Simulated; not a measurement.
# IrS: from a trial structure to a relaxed crystal

Method: DFT PBE, scalar-relativistic, plane waves, PAW. Cutoff 420 eV, Γ-centred k mesh, Gaussian smearing, no spin polarisation in the final step.

The start puts IrS on the FeSi (B20) structure type (P2_13, No. 198), with Ir in place of Fe, S in place of Si, at a guessed volume.

```xyz
8
Lattice="5.0286 0.0000 0.0000 0.0000 5.0286 0.0000 0.0000 0.0000 5.0286" Properties=species:S:1:pos:R:3 pbc="T T T"
Ir    0.6738    0.6738    0.6738
Ir    1.8405    4.3548    3.1881
Ir    3.1881    1.8405    4.3548
Ir    4.3548    3.1881    1.8405
S     4.2466    4.2466    4.2466
S     3.2962    0.7819    1.7323
S     1.7323    3.2962    0.7819
S     0.7819    1.7323    3.2962
```

Cell and atoms relax at zero pressure; the relaxation can't lower the symmetry of the start. After a coarse first stage the cell is made exact in the group found at 0.06 Å.

Formation energies are uncorrected and refer to the elements' standard structures at the same level.

Task: Which crystal results?

Result: It keeps P2_13 (No. 198), but not the shape of the type it started on. Conventional cell: a = 4.916 Å. Ir has 6 S at 2.44–2.53 Å; S is coordinated by 6 Ir at 2.44–2.53 Å.

```cif
data_structure
_symmetry_space_group_name_H-M 'P2_13'
_symmetry_Int_Tables_number 198
_cell_length_a 4.9157
_cell_length_b 4.9157
_cell_length_c 4.9157
_cell_angle_alpha 90.000
_cell_angle_beta 90.000
_cell_angle_gamma 90.000
_cell_volume 118.78
loop_
_atom_site_label
_atom_site_type_symbol
_atom_site_symmetry_multiplicity
_atom_site_Wyckoff_symbol
_atom_site_fract_x
_atom_site_fract_y
_atom_site_fract_z
_atom_site_occupancy
Ir1 Ir 4 a 0.20714 0.20714 0.20714 1
S1 S 4 a 0.78411 0.78411 0.78411 1
```

Task: What are its volume, energy, density and gap?

Result: The volume per atom is 14.85 Å³ and the density is 12.54 g/cm³. The energy over the elements is 0.37 eV/atom and the gap on the 8×8×8 mesh is 0 eV (a metal).

The final run used a 8×8×8 mesh on its 8-atom cell and 0.10 eV smearing. The k mesh leaves about 4 meV/atom of noise in metals. Spin–orbit coupling is left out. Symmetry constrained the relaxation, so the result can be a saddle point.

Cost: 3 runs of about 4.7 core-minutes in all, on Intel Xeon Platinum 8259CL (Skylake/Cascade Lake) (shared hosts).